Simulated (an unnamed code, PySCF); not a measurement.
Molecule: H$_{6}$S, charge 0, multiplicity 1. SMILES: [H][S@OH27]([H])([H])([H])([H])[H]
Coordinates optimised at B3LYP-D3(BJ)/def2-TZVP (unnamed code):
```xyz
7

S      0.0000     0.0000     0.0000
H      1.4140    -0.0061     0.0019
H     -1.4140     0.0061    -0.0019
H      0.0062     1.4140    -0.0126
H     -0.0062    -1.4140     0.0126
H     -0.0018     0.0126     1.4140
H      0.0018    -0.0126    -1.4140
```
Charge 0, spin multiplicity 1.


Wanted: enthalpy of formation at 298 K (from the atomisation energy, B3LYP-D3(BJ)/def2-TZVP harmonic zero-point and thermal terms from PySCF, and the atoms' enthalpies of formation in the G2/97 table; no spin-orbit terms, and no core term in the frozen-core levels), in kJ/mol. Correlated levels leave the core frozen unless marked. Open shells are spin-unrestricted. No spin-orbit coupling. Non-relativistic. The coupled-cluster limit lacks core correlation, which all-electron functionals hold. CBS marks a two-point X^-3 extrapolation of the correlation energy; Hartree-Fock from the larger set.

```csv
level,program,enthalpy of formation at 298 K (kJ/mol)
HF/def2-QZVPP,unnamed code,981.4
HF/def2-QZVPPD,unnamed code,981.5
SVWN5/def2-TZVPD,unnamed code,242.1
TPSS-D3(BJ)/def2-TZVPD,PySCF + dftd3,400.0
PBE0/def2-SVP,unnamed code,555.5
PBE0-D3(BJ)/def2-TZVP,unnamed code + dftd3,484.3
PBE0-D3(BJ)/def2-TZVPD,unnamed code + dftd3,484.9
PBE0-D4/def2-TZVPD,unnamed code + dftd4,486.1
LC-wPBE-D3(BJ)/def2-TZVPD,unnamed code + dftd3,526.7
wB97M-V/def2-TZVPD,unnamed code,483.3
wB97X-V/def2-TZVPD,unnamed code,479.6
wB97X/def2-TZVPD,unnamed code,493.9
MP2/6-31G*,unnamed code,892.1
MP2/def2-SVP,unnamed code,701.0
"MP2/CBS(cc-pV(T+d)Z,cc-pV(Q+d)Z)",unnamed code,514.2
RI-MP2/aug-cc-pV(T+d)Z,unnamed code,551.9
RI-MP2/def2-QZVPP,unnamed code,533.4
SCS-MP2/aug-cc-pV(T+d)Z,unnamed code,511.6
CCSD/def2-QZVPP,unnamed code,502.2
CCSD(T)/def2-SVPD,unnamed code,629.0
"CCSD(T)/CBS(cc-pV(T+d)Z,cc-pV(Q+d)Z)",unnamed code,471.6
```
